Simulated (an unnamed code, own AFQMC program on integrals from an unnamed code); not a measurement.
## The Sc3–O2 bond of ScCH$_{3}$ClOF, singlet, worked out

```yaml
atoms:
  - { symbol: C, position_ang: [-0.7377, -0.7161, 1.0743] }
  - { symbol: O, position_ang: [-0.0513, -0.0384, 0.0808] }
  - { symbol: Sc, position_ang: [0.8581, 0.7598, -1.2905] }
  - { symbol: F, position_ang: [1.2876, -0.2737, -2.7261] }
  - { symbol: Cl, position_ang: [1.4488, 2.9920, -1.2237] }
  - { symbol: H, position_ang: [-1.7311, -0.2653, 1.2469] }
  - { symbol: H, position_ang: [-0.1863, -0.6810, 2.0307] }
  - { symbol: H, position_ang: [-0.8881, -1.7772, 0.8076] }
```

The molecule and both fragments are relaxed with PBE0/def2-SVP; the fragments keep their bonds.

Basis def2-SVP. Only valence electrons are correlated. The unnamed code and our own AFQMC program on the same integrals; the CISD trial comes from CCSD amplitudes, and released means the phaseless constraint is let go. ± is one standard error of the sampling. The metal's outer-core s and p shells are frozen, which shifts wave-function levels against functionals.

Total energies in eV. CBS is CCSD(T) at the limit of def2-TZVPP/QZVPP (extrapolated itself); the highest rung of each member is named.

Cautions: no relativity below Rb; outer-core shells of the metal frozen; ScCH₃ClOF (singlet): the released value is read at 0.80 1/Eh with a noise of 12 meV, more than in the cases checked, later times being too noisy (meV from the phaseless value at times in 1/Eh: 10 ± 10 at 0.24, 15 ± 13 at 0.48, 13 ± 12 at 0.80, -16 ± 22 at 1.20), released reference can be 30 meV off for metals; ScClF (doublet): its ph-AFQMC/CISD value lies 19 ± 4 meV above CCSDT(Q).

```tsv
member	count	CCSD(T)/def2-SVP	highest rung in def2-SVP	which	CCSD(T)/CBS
ScClF, doublet	+1	-35889.6576	-35889.7084	CCSDT(Q)	-35907.2982
CH3O (doublet)	+1	-3119.9389	-3119.9690	CCSDT(Q)	-3127.4310
ScCH₃ClOF, singlet	-1	-39014.8990	-39014.9877 ± 0.0121	released AFQMC	-39040.0817
```

Work out the best estimate of the bond energy: the CCSD(T)/CBS difference plus the step from CCSD(T) to the highest rung.

Sums with the counts: CCSD(T)/CBS 5.3525 eV, highest rung 5.3103 eV, CCSD(T)/def2-SVP 5.3025 eV. The step is 5.3103 − 5.3025 = 0.0078 eV, so the best estimate is 5.3525 + (0.0078) = 5.3603 eV = 123.6 kcal/mol, with sampling noise 0.012 eV. The step is under twice that noise, so its sign is open. The basis set is worth 0.050 eV of it. Zero-point, core-correlation and spin–orbit terms aren't in it. Past Ne the Hartree–Fock part of each CBS total tends to overshoot, since the cores don't follow the formula; that largely cancels in the difference.

Best estimates are given only where the step beyond CCSD(T) is under 0.3 eV and no member's determinant is very poor (T1 over 0.05, or 0.07 for open shells, ⟨S²⟩ too high by 0.3, two states mixed), so the hardest cases are missing from such tables.

CCSDT and higher add their correlation energy to the determinant of the CCSD(T) run, since their own runs factorise the integrals more tightly (a shift of under 2 meV). Each member of a difference takes its own highest rung, so a best estimate needn't equal the limit plus the step of one row. A walk keeps the symmetry of its determinant, which the program's search chose and which needn't be the lowest solution, so a lower state of the same spin and another symmetry isn't excluded. Released energies are given only where the last usable release times agree within the noise; a slower fall can still hide under it.

Timing on AMD EPYC 7R13 (Zen 3): PBE0/def2-SVP in the unnamed code (2 runs, 3 to 8 atoms), 5.5 to 6.5 s each on one thread; CCSD(T)/def2-SVP in the unnamed code (2 runs, 3 to 8 atoms), 4.4 to 8.5 s each on one NVIDIA H100 GPU, with one thread; PBE/def2-SVP in the unnamed code (2 runs, 3 to 8 atoms), 4 to 9 s each on one thread; CCSDT(Q)/def2-SVP in the unnamed code (3 atoms), 14 s on one NVIDIA H100 GPU, with one thread. Each time covers all that its run computed. The hosts and some GPUs were shared, so the times are rough. The unnamed code was a development build.
